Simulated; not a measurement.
The volume per atom in a series of structures.

Cell A: Pt (fcc, Fm-3m), 1 atom in the cell, k-point mesh 26×26×26 on the run's own vectors.
```
CELL_PARAMETERS angstrom
      0.00000     1.98606     1.98606
      1.98606     0.00000     1.98606
      1.98606     1.98606     0.00000
ATOMIC_POSITIONS crystal
  Pt 0.00000 0.00000 0.00000
```

Cell B: Pt (diamond, Fd-3m), 2 atoms in the cell; this is a structure built by hand that this text hasn't matched to a measured one, k-point mesh 18×18×18 on the run's own vectors.
```yaml
crystal:
  lattice:
    - [0.00000, 2.89062, 2.89062]
    - [2.89062, 0.00000, 2.89062]
    - [2.89062, 2.89062, 0.00000]
  atoms:
    - { symbol: Pt, position: [0.00000, 0.00000, 0.00000] }
    - { symbol: Pt, position: [0.25000, 0.25000, 0.25000] }
```

Computed with an electronic-structure code (plane waves, PAW), the program's default PAW set. Each column's cells are at rest at that level. Cells are local rest points, mostly with their start's symmetry. The meshes named are those of the closing points.

Values (Å³):

```tsv
cell	PBE	r2SCAN (own geometry)
A	15.67	15.31
B	24.15	23.46
```

With PBE the value of B exceeds that of A by 8.48 Å³. With r2SCAN (own geometry) the value of B exceeds that of A by 8.15 Å³.

The program is a code for electronic structure.
